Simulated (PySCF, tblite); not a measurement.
# C₄H₁₂BN: bond homolysis

What do calculations give for the bond homolysis of C₄H₁₂BN (`CB(C)N(C)C`)?

Computed with tblite 0.8.0 and PySCF 2.14.0 and routines of our own; the level stands in each step. Atoms count from 0.

## 1. The system as given

18 atoms, charge 0, multiplicity 1; geometry from: start built from the parent or by distance geometry.

## 2. Relaxing the molecule with GFN2-xTB

What the job is given:

```
{"job": {"kind": "relax", "xc": "GFN2-xTB", "basis": "xTB"}, "charge": 0, "multiplicity": 1}
C     -1.099200     0.244800    -1.386700
B     -0.682000    -0.230300     0.050300
C     -1.714000    -0.976100     1.009000
N      0.759400    -0.007900     0.577600
C      1.078600     1.405600     0.688500
C      1.730100    -0.726300    -0.251600
H     -2.181000     0.003500    -1.569000
H     -0.980800     1.358800    -1.459400
H     -0.488900    -0.257100    -2.155400
H     -1.270000    -1.242800     1.978500
H     -2.595100    -0.293200     1.187600
H     -2.102200    -1.896300     0.504500
H      1.097700     1.883000    -0.314300
H      2.081700     1.544800     1.148800
H      0.329000     1.956700     1.310600
H      2.745400    -0.644400     0.233300
H      1.495400    -1.801300    -0.302300
H      1.778300    -0.309000    -1.273300
```

Run with:

```
> OMP_NUM_THREADS=1 python redox_run.py task.json out
```

This one command runs all jobs of the session in turn.

The program printed:

```text
step      E/eV     max force
  0    -511.95166    1.482
  1    -512.09255    0.604
  2    -512.15166    0.574
  3    -512.17220    0.362
  4    -512.18378    0.197
  5    -512.18799    0.167
  6    -512.19530    0.254
  7    -512.19878    0.186
  8    -512.20091    0.152
  9    -512.20215    0.091
 10    -512.20334    0.099
 11    -512.20440    0.083
 12    -512.20541    0.083
 13    -512.20638    0.072
 14    -512.20744    0.085
 15    -512.20853    0.087
 16    -512.20947    0.072
 17    -512.21022    0.070
 18    -512.21087    0.071
 19    -512.21147    0.090
 20    -512.21201    0.072
 21    -512.21250    0.076
 22    -512.21305    0.072
 23    -512.21375    0.091
 24    -512.21449    0.100
 25    -512.21503    0.061
 26    -512.21535    0.038
 27    -512.21558    0.032
 28    -512.21582    0.051
 29    -512.21604    0.043
 30    -512.21618    0.025
 31    -512.21627    0.020
 32    -512.21634    0.022
 33    -512.21639    0.021
 34    -512.21644    0.021
 35    -512.21650    0.020
 36    -512.21657    0.025
 37    -512.21668    0.032
 38    -512.21682    0.029
 39    -512.21694    0.028
 40    -512.21705    0.019
 41    -512.21714    0.025
 42    -512.21724    0.024
 43    -512.21734    0.025
 44    -512.21744    0.021
 45    -512.21751    0.016
 46    -512.21755    0.013
 47    -512.21758    0.011
 48    -512.21760    0.012
 49    -512.21762    0.014
 50    -512.21765    0.012
 51    -512.21768    0.014
 52    -512.21772    0.017
 53    -512.21777    0.016
 54    -512.21780    0.015
 55    -512.21782    0.009
 56    -512.24697    0.283
 57    -512.25132    0.163
 58    -512.25434    0.128
 59    -512.25511    0.078
 60    -512.25643    0.074
 61    -512.25771    0.147
 62    -512.26046    0.234
 63    -512.26462    0.266
 64    -512.27145    0.279
 65    -512.28142    0.352
 66    -512.29756    0.480
 67    -512.32414    0.623
 68    -512.37076    0.965
 69    -512.45586    1.050
 70    -512.52752    0.848
 71    -512.61095    0.500
 72    -512.61341    1.267
 73    -512.69073    0.703
 74    -512.73757    0.523
 75    -512.81900    0.389
 76    -512.84208    0.457
 77    -512.87713    0.389
 78    -512.90770    0.402
 79    -512.93139    0.361
 80    -512.94743    0.325
 81    -512.96514    0.304
 82    -512.98438    0.314
 83    -513.00353    0.331
 84    -513.02191    0.384
 85    -513.04765    0.424
 86    -513.08327    0.417
 87    -513.11630    0.319
 88    -513.13019    0.222
 89    -513.14090    0.223
 90    -513.14913    0.237
 91    -513.15678    0.173
 92    -513.16275    0.126
 93    -513.16540    0.106
 94    -513.16805    0.110
 95    -513.17073    0.119
 96    -513.17367    0.105
 97    -513.17586    0.100
 98    -513.17745    0.091
 99    -513.17900    0.075
100    -513.18073    0.083
101    -513.18227    0.086
102    -513.18338    0.067
103    -513.18425    0.057
104    -513.18505    0.054
105    -513.18576    0.058
106    -513.18638    0.059
107    -513.18707    0.063
108    -513.18795    0.067
109    -513.18897    0.081
110    -513.18991    0.070
111    -513.19070    0.062
112    -513.19141    0.071
113    -513.19212    0.070
114    -513.19276    0.080
115    -513.19331    0.084
116    -513.19394    0.068
117    -513.19484    0.087
118    -513.19610    0.109
119    -513.19758    0.129
120    -513.19933    0.123
121    -513.20130    0.106
122    -513.20383    0.091
123    -513.20563    0.109
124    -513.20727    0.119
125    -513.20854    0.112
126    -513.21064    0.099
127    -513.21428    0.106
128    -513.21655    0.131
129    -513.21885    0.125
130    -513.22132    0.129
131    -513.22433    0.156
132    -513.22567    0.208
133    -513.22772    0.155
134    -513.22919    0.076
135    -513.22992    0.057
136    -513.23106    0.051
137    -513.23151    0.053
138    -513.23188    0.050
139    -513.23215    0.038
140    -513.23239    0.038
141    -513.23255    0.031
142    -513.23265    0.022
143    -513.23272    0.017
144    -513.23281    0.020
145    -513.23291    0.019
146    -513.23301    0.024
147    -513.23307    0.017
148    -513.23311    0.019
149    -513.23315    0.015
150    -513.23319    0.014
151    -513.23322    0.011
152    -513.23324    0.012
153    -513.23327    0.012
154    -513.23330    0.014
155    -513.23334    0.015
156    -513.23337    0.011
157    -513.23339    0.009
```

Step by step: (not every step is listed)

| step | energy from step 0 (eV) | largest force (eV/Å) |
| --- | --- | --- |
| 0 | 0.0000 | 1.4817 |
| 1 | -0.1409 | 0.6041 |
| 2 | -0.2000 | 0.5737 |
| 3 | -0.2205 | 0.3621 |
| 4 | -0.2321 | 0.1973 |
| 5 | -0.2363 | 0.1672 |
| 6 | -0.2436 | 0.2536 |
| 7 | -0.2471 | 0.1859 |
| 8 | -0.2493 | 0.1521 |
| 22 | -0.2614 | 0.0724 |
| 36 | -0.2649 | 0.0252 |
| 50 | -0.2660 | 0.0120 |
| 64 | -0.3198 | 0.2791 |
| 78 | -0.9560 | 0.4017 |
| 92 | -1.2111 | 0.1259 |
| 106 | -1.2347 | 0.0590 |
| 120 | -1.2477 | 0.1235 |
| 134 | -1.2775 | 0.0760 |
| 148 | -1.2815 | 0.0188 |
| 152 | -1.2816 | 0.0121 |
| 153 | -1.2816 | 0.0118 |
| 154 | -1.2816 | 0.0142 |
| 155 | -1.2817 | 0.0147 |
| 156 | -1.2817 | 0.0110 |
| 157 | -1.2817 | 0.0088 |

Close pairs (by a distance rule), those that changed most:

| bond | before (Å) | after (Å) | change (Å) |
| --- | --- | --- | --- |
| B1–N3 | 1.551 | 1.390 | -0.161 |
| C2–H10 | 1.129 | 1.089 | -0.040 |
| C0–H6 | 1.123 | 1.087 | -0.036 |
| C4–H14 | 1.119 | 1.084 | -0.035 |
| C0–H7 | 1.123 | 1.089 | -0.033 |
| C5–H15 | 1.128 | 1.095 | -0.033 |
| C2–H11 | 1.119 | 1.090 | -0.029 |
| C0–B1 | 1.570 | 1.598 | +0.028 |

The end geometry stands in the next job.

## 3. Harmonic vibrations with GFN2-xTB

What the job is given:

```
{"job": {"kind": "ir", "xc": "GFN2-xTB", "basis": "xTB"}, "charge": 0, "multiplicity": 1}
C     -1.100540    -0.755364    -1.508920
B     -0.661237    -0.174582    -0.086029
C     -1.800410    -0.092453     1.024260
N      0.654398     0.214253     0.135142
C      1.186794     0.748353     1.369208
C      1.698784     0.141596    -0.864543
H     -2.159570    -1.000667    -1.534897
H     -0.920591    -0.046472    -2.316114
H     -0.558925    -1.666576    -1.760471
H     -1.533304     0.393918     1.958484
H     -2.669756     0.431012     0.629465
H     -2.141430    -1.096939     1.273050
H      1.617571     1.740793     1.199292
H      1.978778     0.097745     1.755281
H      0.411702     0.831927     2.122822
H      2.531955    -0.469497    -0.501620
H      1.320893    -0.295442    -1.781733
H      2.086288     1.142138    -1.085462
```

The program printed:

```text
mode    cm-1     km/mol
  1     -74.7      0.65
  2      92.6      0.38
  3     134.9      0.12
  4     141.1      0.04
  5     164.3      1.02
  6     277.4      0.02
  7     293.1      1.36
  8     327.4      0.33
  9     405.8      6.97
 10     422.0      1.03
 11     431.5      1.07
 12     659.7      1.90
 13     784.2      0.10
 14     855.9      1.24
 15     860.3      0.77
 16     915.6    110.55
 17    1004.0      0.50
 18    1045.0      7.91
 19    1089.8      0.05
 20    1117.4     82.42
 21    1139.4      1.26
 22    1166.0    110.96
 23    1209.3     47.33
 24    1394.0     20.11
 25    1400.7      3.76
 26    1413.5      2.11
 27    1416.0     40.43
 28    1463.2    119.72
 29    1473.6      0.24
 30    1485.3      9.46
 31    1489.1      5.56
 32    1503.9      3.92
 33    1509.9     31.86
 34    1520.0      5.87
 35    1524.4      0.35
 36    1531.4     54.10
 37    2918.9     99.05
 38    2921.0      6.02
 39    2943.1     15.74
 40    2950.5    124.54
 41    3002.5     20.35
 42    3007.3     81.93
 43    3010.7     42.48
 44    3020.3     42.10
 45    3038.5     36.45
 46    3041.3     53.36
 47    3074.6     24.31
 48    3081.0     18.33
ZPE 417.174  H(298)-E 443.513  G(298)-E 331.853 kJ/mol  S 374.51 J/(mol K)
```

Which atoms move in the most intense modes:

| cm⁻¹ | km/mol | atoms |
| --- | --- | --- |
| 916 | 110.5 | B1 25 %, H11 14 %, H7 13 %, H8 12 % |
| 1117 | 82.4 | B1 62 % |
| 1166 | 111.0 | B1 24 %, H14 14 %, H16 13 % |
| 1463 | 119.7 | N3 22 %, B1 19 %, H17 11 %, H15 10 % |
| 1531 | 54.1 | H10 18 %, N3 14 %, H11 12 %, B1 10 % |
| 2919 | 99.0 | H17 39 %, H15 28 %, H13 14 %, H12 11 % |
| 2950 | 124.5 | H12 28 %, H15 25 %, H13 24 %, H17 19 % |
| 3007 | 81.9 | H11 62 %, H10 16 %, H8 12 % |

## 4. Relaxing the molecule at PBE0-D3(BJ)/def2-SVP

Settings changed since step 3:

```diff
@@ -1,2 +1,2 @@
-{"job": {"kind": "ir", "xc": "GFN2-xTB", "basis": "xTB"}, "charge": 0, "multiplicity": 1}
+{"job": {"xc": "PBE0", "basis": "def2-SVP", "d3": "d3bj", "grid": 1, "kind": "geom"}, "charge": 0, "multiplicity": 1}
 C     -1.100540    -0.755364    -1.508920
```

The program printed:

```text
step   0  E = -238.84099414  max force = 0.020338
step   1  E = -238.84286027  max force = 0.002358
step   2  E = -238.84289191  max force = 0.000254
step   3  E = -238.84289275  max force = 0.000277
optimisation converged
```

Run time: 34 s. Hardware: 1 thread of Arm Neoverse V1, shared host.

Step by step:

| step | energy from step 0 (eV) | largest force component (eV/Å) |
| --- | --- | --- |
| 0 | 0.0000 | 1.0458 |
| 1 | -0.0508 | 0.1213 |
| 2 | -0.0516 | 0.0131 |
| 3 | -0.0517 | 0.0142 |

Distances of close pairs at the start and the end, largest changes first:

| bond | before (Å) | after (Å) | change (Å) |
| --- | --- | --- | --- |
| B1–N3 | 1.390 | 1.413 | +0.023 |
| C2–H11 | 1.090 | 1.105 | +0.015 |
| C2–H10 | 1.089 | 1.104 | +0.015 |
| C0–H7 | 1.089 | 1.104 | +0.014 |
| C0–H8 | 1.089 | 1.104 | +0.014 |
| C0–H6 | 1.087 | 1.100 | +0.013 |
| C2–H9 | 1.087 | 1.099 | +0.012 |
| C5–H16 | 1.084 | 1.095 | +0.011 |

The end geometry stands in the next job.

| at the end point | value |
| --- | --- |
| rotational constants (GHz, main isotopes) | 4.281, 2.939, 1.822 |
| dipole moment (D) | 1.25 |

## 5. Single point (C₄H₁₂BN): M06-2X/def2-TZVP

Geometry: PBE0-D3(BJ)/def2-SVP.

What the job is given:

```
{"job": {"kind": "sp", "xc": "M06-2X", "basis": "def2-TZVP", "grid": 3}, "charge": 0, "multiplicity": 1}
C     -1.099269    -0.780264    -1.495236
B     -0.671418    -0.179281    -0.083668
C     -1.791998    -0.067538     1.030771
N      0.665769     0.220537     0.133746
C      1.176078     0.771726     1.365560
C      1.695695     0.120367    -0.872928
H     -2.165343    -1.050417    -1.520470
H     -0.925556    -0.064114    -2.316715
H     -0.526413    -1.689052    -1.747690
H     -1.517177     0.397947     1.987320
H     -2.655690     0.485136     0.622765
H     -2.174086    -1.080320     1.250382
H      1.597642     1.781392     1.206593
H      1.987029     0.143335     1.777731
H      0.387975     0.847607     2.121721
H      2.527367    -0.522841    -0.530797
H      1.300032    -0.301884    -1.802876
H      2.127073     1.112146    -1.102835
```

The program printed:

```text
coarse grid: 60688 points
cycle   1  E = -239.2237461780  dE =  6.139e-01  |g| = 3.974e-01  |ddm| = 2.789e+00
cycle   2  E = -239.2421307020  dE = -1.838e-02  |g| = 3.052e-01  |ddm| = 6.369e-01
cycle   3  E = -239.2661689216  dE = -2.404e-02  |g| = 4.107e-02  |ddm| = 3.156e-01
cycle   4  E = -239.2665868291  dE = -4.179e-04  |g| = 1.521e-02  |ddm| = 3.853e-02
cycle   5  E = -239.2666303079  dE = -4.348e-05  |g| = 4.511e-03  |ddm| = 1.008e-02
cycle   6  E = -239.2666342656  dE = -3.958e-06  |g| = 1.415e-03  |ddm| = 4.198e-03
final grid: 202120 points
cycle   7  E = -239.2678156802  dE = -1.009e-05  |g| = 2.096e-03  |ddm| = 1.730e-02
cycle   8  E = -239.2678156980  dE = -1.787e-08  |g| = 2.178e-03  |ddm| = 2.960e-03
cycle   9  E = -239.2678167594  dE = -1.061e-06  |g| = 3.006e-04  |ddm| = 1.395e-03
cycle  10  E = -239.2678167755  dE = -1.611e-08  |g| = 1.115e-04  |ddm| = 2.231e-04
cycle  11  E = -239.2678167787  dE = -3.150e-09  |g| = 1.152e-05  |ddm| = 9.359e-05
converged SCF energy = -239.2678167787
```

It took 53 s on 1 thread of Arm Neoverse V1, shared host; peak memory 1 GiB.

Orbitals, density, ELF and potential are computed afterwards from the orbital file.

Frontier orbitals at M06-2X/def2-TZVP, with the share of their density that lies nearest to each atom:

| orbital | energy (eV) | lies on |
| --- | --- | --- |
| HOMO | -8.22 | N3 54 %; B1 11 %; 4 H atoms about 6 % each |
| LUMO | 1.37 | 4 H atoms about 10 % each; 4 H atoms about 7 % each |

ELF in a plane through or near 10 of the atoms.

Ten even steps from ' ' (0.00) to '@' (1.00):
```
                                                        
                                                        
                                                        
                ..++%%@@++    ..**++::                  
                ::%%@@@@%%..  **@@@@++                  
            ..::==%%@@@@@@::--@@@@@@**..                
          ..--==++++##@@##..--@@@@@@++==::..            
          ..==**++##==##++..  ::++====**++--            
            ::==++**%%@@**::--++%%==::**==::            
                ..==**::====%%::--**--                  
          ..::....==**..::==##::==##--..                
      ..%%@@@@@@%%**%%@@**::::==##--..**==::            
      --@@@@@@@@@@--++++==..  --****==**++--            
      ..%%@@@@@@##====**--  ==@@@@@@++--::..            
        ::====----++**++::  **@@@@@@**..                
                ..::::::    ::%%@@%%==                  
                              ::**--..                  
                                                        
                                                        
                                                        
```
The map spans 10.3 Å across and 9.8 Å up, centred on the molecule. Atoms in the plane (x, y in Å): C0 (-1.5, -1.4), B1 (-0.7, 0.0), C2 (-1.6, 1.3), N3 (0.7, 0.0), C4 (1.5, 1.2), C5 (1.5, -1.2), H6 (-2.6, -1.2), H9 (-1.0, 2.3), H14 (0.9, 2.1), H16 (0.9, -2.1).

log10 of the density (e/Å³) in the same plane.

Values, 10 rows by 14 columns:
```
-4.0 -4.0 -4.0 -4.0 -4.0 -4.0 -4.0 -4.0 -4.0 -4.0 -4.0 -4.0 -4.0 -4.0
-4.0 -4.0 -4.0 -3.5 -2.9 -2.5 -2.6 -2.9 -2.8 -3.1 -3.7 -4.0 -4.0 -4.0
-4.0 -4.0 -2.9 -2.1 -1.4 -0.7 -1.0 -1.5 -1.0 -1.3 -2.3 -3.0 -3.9 -4.0
-4.0 -3.4 -2.1 -1.0 -0.1  0.3 -0.5 -0.8  0.2  0.0 -0.8 -1.9 -3.0 -4.0
-4.0 -3.4 -2.1 -1.1 -0.2  0.2 -0.3 -0.3  0.2  0.2 -0.6 -1.7 -2.9 -4.0
-4.0 -3.4 -2.1 -1.3 -0.8 -0.2  0.4  0.3  0.6 -0.3 -1.2 -2.1 -3.0 -4.0
-4.0 -3.0 -1.5 -0.1  0.2  1.4 -0.4 -0.8  0.1  1.8 -0.5 -1.6 -2.9 -4.0
-4.0 -3.4 -2.2 -1.3 -0.7 -0.3 -1.0 -0.9  0.1 -0.6 -1.5 -2.4 -3.4 -4.0
-4.0 -4.0 -3.4 -2.8 -2.2 -1.9 -2.2 -2.2 -1.9 -2.2 -3.0 -3.7 -4.0 -4.0
-4.0 -4.0 -4.0 -4.0 -3.7 -3.5 -3.7 -3.8 -3.7 -3.9 -4.0 -4.0 -4.0 -4.0
```
The map spans 10.3 Å across and 9.8 Å up, centred on the molecule. Atoms in the plane (x, y in Å): C0 (-1.5, -1.4), B1 (-0.7, 0.0), C2 (-1.6, 1.3), N3 (0.7, 0.0), C4 (1.5, 1.2), C5 (1.5, -1.2), H6 (-2.6, -1.2), H9 (-1.0, 2.3), H14 (0.9, 2.1), H16 (0.9, -2.1).

On the surface of density 0.002 e/bohr³ the electrostatic potential runs from -0.45 V near N3 to 0.68 V near H14.

## 6. Geometry optimisation with GFN2-xTB

This step treats C2H6N radical, labelled `C[N]C` (the label fixes atoms and charge, not where charge and spin sit).

What the job is given:

```
{"job": {"kind": "relax", "xc": "GFN2-xTB", "basis": "xTB"}, "charge": 0, "multiplicity": 2}
N      0.682000     0.214400     0.128500
C      1.165300     0.780400     1.342500
C      1.713100     0.112800    -0.869700
H      1.595100     1.796000     1.186000
H      1.983800     0.139500     1.789100
H      0.377000     0.845900     2.112900
H      2.527800    -0.517000    -0.541800
H      1.311500    -0.292900    -1.797900
H      2.136100     1.105300    -1.104100
```

The program printed:

```text
step      E/eV     max force
  0    -276.83229    1.041
  1    -276.86901    0.419
  2    -276.88176    0.302
  3    -276.88687    0.260
  4    -276.89364    0.232
  5    -276.89786    0.210
  6    -276.89969    0.097
  7    -276.90014    0.053
  8    -276.90048    0.062
  9    -276.90101    0.081
 10    -276.90166    0.104
 11    -276.90224    0.089
 12    -276.90264    0.054
 13    -276.90291    0.045
 14    -276.90313    0.035
 15    -276.90323    0.021
 16    -276.90326    0.009
 17    -276.86469    0.693
 18    -276.89447    0.410
 19    -276.90949    0.106
 20    -276.91027    0.076
 21    -276.91127    0.054
 22    -276.91147    0.048
 23    -276.91207    0.107
 24    -276.91265    0.131
 25    -276.91332    0.112
 26    -276.91370    0.075
 27    -276.91395    0.065
 28    -276.91419    0.070
 29    -276.91444    0.060
 30    -276.91459    0.029
 31    -276.91468    0.027
 32    -276.91478    0.033
 33    -276.91497    0.060
 34    -276.91532    0.083
 35    -276.91586    0.086
 36    -276.91655    0.083
 37    -276.91741    0.087
 38    -276.91856    0.101
 39    -276.92002    0.142
 40    -276.92163    0.128
 41    -276.92293    0.091
 42    -276.92371    0.055
 43    -276.92339    0.240
 44    -276.92442    0.101
 45    -276.92475    0.075
 46    -276.92618    0.035
 47    -276.92644    0.045
 48    -276.92677    0.035
 49    -276.92704    0.048
 50    -276.92740    0.012
 51    -276.92741    0.051
 52    -276.92748    0.006
```

Relaxation path: (not every step is listed) (the energy doesn't fall at every step)

| step | energy from step 0 (eV) | largest force (eV/Å) |
| --- | --- | --- |
| 0 | 0.0000 | 1.0411 |
| 1 | -0.0367 | 0.4190 |
| 2 | -0.0495 | 0.3023 |
| 3 | -0.0546 | 0.2596 |
| 4 | -0.0614 | 0.2321 |
| 5 | -0.0656 | 0.2098 |
| 6 | -0.0674 | 0.0966 |
| 7 | -0.0679 | 0.0528 |
| 8 | -0.0682 | 0.0621 |
| 11 | -0.0700 | 0.0892 |
| 14 | -0.0708 | 0.0345 |
| 17 | -0.0324 | 0.6934 |
| 20 | -0.0780 | 0.0765 |
| 23 | -0.0798 | 0.1069 |
| 26 | -0.0814 | 0.0753 |
| 29 | -0.0822 | 0.0598 |
| 32 | -0.0825 | 0.0331 |
| 35 | -0.0836 | 0.0861 |
| 38 | -0.0863 | 0.1011 |
| 41 | -0.0906 | 0.0914 |
| 44 | -0.0921 | 0.1014 |
| 47 | -0.0942 | 0.0455 |
| 48 | -0.0945 | 0.0354 |
| 49 | -0.0947 | 0.0479 |
| 50 | -0.0951 | 0.0122 |
| 51 | -0.0951 | 0.0507 |
| 52 | -0.0952 | 0.0064 |

Distances of close pairs at the start and the end, largest changes first:

| bond | before (Å) | after (Å) | change (Å) |
| --- | --- | --- | --- |
| N0–C2 | 1.439 | 1.402 | -0.036 |
| C1–H4 | 1.131 | 1.101 | -0.031 |
| N0–C1 | 1.424 | 1.402 | -0.022 |
| C2–H6 | 1.081 | 1.101 | +0.020 |
| C1–H3 | 1.114 | 1.098 | -0.016 |
| C2–H7 | 1.090 | 1.097 | +0.007 |
| C1–H5 | 1.104 | 1.097 | -0.007 |
| C2–H8 | 1.104 | 1.098 | -0.006 |

The end geometry stands in the next job.

## 7. Harmonic vibrations with GFN2-xTB

What the job is given:

```
{"job": {"kind": "ir", "xc": "GFN2-xTB", "basis": "xTB"}, "charge": 0, "multiplicity": 2}
N      0.863661     0.738203     0.017910
C      1.213427     0.778749     1.375442
C      1.748883     0.116565    -0.874686
H      1.284083     1.828340     1.690403
H      2.151714     0.262382     1.628983
H      0.391141     0.352210     1.963218
H      2.633664    -0.342090    -0.407753
H      1.200029    -0.644416    -1.443164
H      2.077677     0.855228    -1.617766
```

The program printed:

```text
mode    cm-1     km/mol
  1      45.4     31.70
  2      74.4      0.18
  3     466.7      9.20
  4     970.1      0.01
  5     978.0     25.46
  6    1030.6      0.84
  7    1054.7      2.58
  8    1194.8      5.90
  9    1242.6     55.36
 10    1378.5      0.23
 11    1379.7      0.17
 12    1419.9      9.81
 13    1425.3      0.04
 14    1454.2     48.73
 15    1470.6      3.05
 16    2852.9      6.17
 17    2857.1    176.21
 18    2869.4     27.72
 19    2870.2      2.05
 20    2915.2      4.86
 21    2915.8     26.87
ZPE 196.583  H(298)-E 212.001  G(298)-E 125.916 kJ/mol  S 288.73 J/(mol K)
```

The strongest bands and the atoms that carry them (share of the mass-weighted mode):

| cm⁻¹ | km/mol | atoms |
| --- | --- | --- |
| 45 | 31.7 | N0 25 %, H8 18 %, H7 18 %, H3 14 % |
| 978 | 25.5 | C2 28 %, C1 28 %, N0 16 % |
| 1243 | 55.4 | N0 53 %, C1 20 %, C2 20 % |
| 1420 | 9.8 | H4 28 %, H6 26 %, H3 10 % |
| 1454 | 48.7 | H5 18 %, H7 18 %, H3 17 %, H8 16 % |
| 2857 | 176.2 | H6 48 %, H4 43 % |
| 2869 | 27.7 | H8 42 %, H7 21 %, H3 18 % |
| 2916 | 26.9 | H7 46 %, H8 23 %, H5 17 % |

(Part 1 of 4 ends here.)
